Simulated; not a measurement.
in.yaml

```yaml
crystal:
  periodic: [false, false, false]
  atoms:
    - {symbol: Al, position_ang: [0.000000, 0.050000, -3.250133]}
    - {symbol: P, position_ang: [0.000000, 0.000000, -3.250133]}
    - {symbol: H, position_ang: [0.000000, 0.000000, 4.356067]}
basis:
  gaussian: {orbitals: 6-31G}
magnetization: {spin_polarized: false, initial_magnetization: 1}
correlation: {active_space: {window: {electrons: 3, orbitals: 2}, states: [{multiplicity: 2, weights: [1, 1]}], root: 1}}
accuracy: high
```

```sh
$ dft run in.yaml --threads 1 --pin off --events-out ev --progress --plain --max-ram 2393MiB
```

Problem. One thing in this input was set wrong on purpose, beside settings that are merely unusual. What is the gravest fault, and what does the program do?

Solution. Atoms on top of each other. How the run ends: converged.
```
425 factors; integrals over basis functions are off by at most 2.5e-9 eV
mean field evaluation 1: about 26278.4680 eV, gradient 4.3e2 eV
mean field evaluation 2: about 26274.9812 eV, gradient 4.3e2 eV
mean field evaluation 4: about 26125.5958 eV, gradient 1.9e1 eV
mean field evaluation 8: about 26118.8309 eV, gradient 2.5e0 eV
mean field evaluation 16: about 26232.3943 eV, gradient 3.4e2 eV
mean field evaluation 32: about 26240.5566 eV, gradient 3.7e2 eV
mean field evaluation 64: about 26153.6372 eV, gradient 3.3e1 eV
mean field 26118.79518927 eV, 959.8480192505 hartree, gradient 2.8e-8 eV, S^2 0.750000; 1 other end points of the search recorded, 0 dependent functions left out
reference 26118.79518927 eV, 959.8480192505 hartree; 15, 14 occupied and 13, 14 virtual orbitals, 425 factors
state 26119.26532463 eV, 959.8652964061 hartree
state 26124.88504155 eV, 960.0718171938 hartree
Total energy: 26124.88504155 eV, 960.0718171938 hartree
```
Before any correction even the lowest state lies above the reference determinant, by 0.47 eV, so the averaged orbitals or the space serve it badly.

Run time: the run behind this (3 atoms in its input) took 0.63 s of wall time on one thread of Arm Neoverse V2. The host was shared with other jobs. The program was a development build.
